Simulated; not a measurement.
Input for the program: FCI/cc-pVTZ on BH, a point of a bond scan (R = 0.986 Å).

Input:
```yaml
crystal:
  periodic: [false, false, false]
  atoms:
    - {symbol: B, position_ang: [-0.00000000, -0.00000000, -0.20550988]}
    - {symbol: H, position_ang: [0.00000000, 0.00000000, 0.78093754]}
basis:
  gaussian:
    orbitals: cc-pVTZ
magnetization: {spin_polarized: false}
correlation: {method: fci, electrons: outside_noble_gas}
```

**Question.** Give the final energy of this run.

**Answer.** -25.1971 hartree.
